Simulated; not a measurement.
# How the c axis length of β-phase Si (model structure) moves with the method

No measured value is used here.

| level (code) | value (Å) |
|---|---|
| LDA | 2.617 |
| PBE | [?] |
| PBEsol | 2.627 |
| PBE-D3(BJ) | 2.609 |
| rVV10 | 2.716 |
| r²SCAN | [?] |
| HSE06 | 2.717 |

Q: Some entries are withheld; supply them.

A: 
- PBE, value (Å): 2.658
- r²SCAN, value (Å): 2.680

HSE06: hybrids on metals are sensitive to the k mesh and can open a false gap. K meshes differ between the levels. The program's density-functional and Hartree–Fock values are scalar-relativistic unless marked +SOC, with PAW data made under PBE.

A model structure was made by putting elements into a prototype or built by hand; it is no filed structure, need not be a known phase, and can be a saddle point held by its symmetry.
